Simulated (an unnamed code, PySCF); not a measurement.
Noncovalent pair: CH4O (SMILES CO) (first 6 atoms) with CH4O (SMILES CO); geometry from B3LYP-D3(BJ)/def2-TZVP.
(charge 0, multiplicity 1):
```xyz
12

C      0.30473    -0.59284    -0.15163
O     -0.63316     0.23901     0.53497
H      0.06471    -1.65302    -0.03585
H      1.27615    -0.40582     0.30099
H      0.35465    -0.34186    -1.21450
H     -1.51249     0.08860     0.17306
C      0.49151     0.49285     3.92033
O     -0.19882    -0.53589     3.23758
H      1.40133     0.80595     3.39280
H      0.78278     0.10209     4.89569
H     -0.13485     1.37902     4.08011
H     -0.44901    -0.20689     2.35927
```

Basis-set superposition error: the interaction energy with monomers in their own basis, and in the dimer's basis (counterpoise).

Programs: unnamed code (Gaussian basis) for Hartree–Fock, density functionals and correlated methods; PySCF for 6-31G* rows. Each number belongs to the level named beside it.

```tsv
level	uncorrected (kJ/mol)	counterpoise (kJ/mol)	difference
SVWN5/def2-TZVPPD	-36.9	-36.5	0.4
PBE/def2-TZVPPD	-21.7	-21.4	0.3
revPBE/def2-TZVPPD	-13.5	-13.2	0.3
B3LYP/def2-TZVPPD	-19.1	-18.8	0.3
PBE0/def2-TZVPPD	-21.7	-21.5	0.2
wB97X-V/def2-TZVPPD	-24.2	-24.0	0.2
B2PLYP/def2-TZVPPD	-21.9	-21.0	0.9
MP2/6-31G*	-33.1	-22.0	11.1
SCS-MP2/aug-cc-pVDZ	-24.3	-18.8	5.5
CCSD(T)/aug-cc-pVDZ	-27.0	-21.3	5.7
```

The error is largest for MP2/6-31G* (11.1 kJ/mol) and smallest for PBE0/def2-TZVPPD (0.2 kJ/mol).

The unnamed code is a program for electronic structure.
